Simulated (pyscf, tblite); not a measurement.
H₂N–SiH₂–F (SMILES N[SiH2]F) + H• (SMILES [H]) -> H₂N–SiH•–F (SMILES N[SiH]F) + H₂ (SMILES [H][H]): energy along the mass-weighted descent from the GFN2-xTB with spin polarisation saddle (tblite), relative to the relaxed reactant side, a complex of the molecules.

```csv
s (amu^1/2 bohr),E (kcal/mol)
-2.45,0.2
-2.39,0.3
-2.34,0.3
-2.28,0.4
-2.19,0.5
-2.12,0.5
-2.01,0.7
-1.89,0.9
-1.75,1.2
-1.56,2.0
-0.960,3.7
-0.360,12.0
0.120,13.3
0.182,13.3
0.223,13.3
0.269,13.3
0.324,13.2
0.361,13.2
0.418,13.2
0.448,13.1
0.492,13.1
```

### Question
The GFN2-xTB with spin polarisation barrier from the reactant side is 13.4 kcal/mol. What does ωB97X-D3(BJ) (PySCF) give from its own reactant-side minimum, in def2-SVP and in def2-TZVP?

### Answer
5.7 kcal/mol in the double-zeta basis after reoptimising the saddle, and 6.1 kcal/mol in the triple-zeta single point, so the tight-binding barrier lies 7.3 kcal/mol over the latter. The imaginary mode goes from 694i to 1117i cm⁻¹.
